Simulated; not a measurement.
Correlation energies of `C=NC(C)O` by basis set

Z-matrix (Å, degrees):
```
C
N 1 1.447
O 1 1.403 2 108.6
C 1 1.516 2 109.1 3 -122.5
H 1 1.100 2 111.6 3 115.6
C 2 1.257 1 118.2 3 -126.1
H 3 0.964 1 106.8 2 -46.6
H 4 1.091 1 109.4 2 175.3
H 4 1.093 1 110.0 2 55.5
H 4 1.092 1 111.0 2 -64.3
H 6 1.090 2 119.5 1 -179.6
H 6 1.098 2 123.2 1 0.5
```

Total charge 0; spin multiplicity 1. The geometry is a stationary point of PBE0-D4/def2-TZVP. It is one conformer, not always the lowest. Frozen core, restricted reference. CBS rows extrapolate triple and quadruple zeta; past MP2 they add the triple-zeta difference.

| basis | HF (Eh) | MP2 corr. | CCSD corr. | (T) | CCSD(T) total |
| --- | --- | --- | --- | --- | --- |
| def2-TZVPP | ? | -0.94891 | -0.98335 | ? | ? |
| def2-QZVPP | -247.07555 | ? | – | – | – |
| CBS(def2) | ? | -1.06344 | -1.09788 | as TZ | ? |

(1) Fill in the withheld values. (Estimate.)

## Answers

(1) Computed: def2-TZVPP HF (Eh): -247.06394; def2-TZVPP (T): -0.04084; def2-TZVPP CCSD(T) total: -248.08813; def2-QZVPP MP2 corr.: -1.01471; CBS(def2) HF (Eh): -247.07715; CBS(def2) CCSD(T) total: -248.21587.

Wall-clock times of runs on this molecule (12 atoms): PBE0-D4/def2-TZVPP single point, 2 s; MP2/def2-QZVPP single point, 21 s; PBE0-D4/def2-TZVP relaxation, 21 s; CCSD(T)/def2-TZVPP single point, 2.4 min. They ran on 4 threads of Arm Neoverse V2. The hosts were shared with other jobs. The program was a development build.
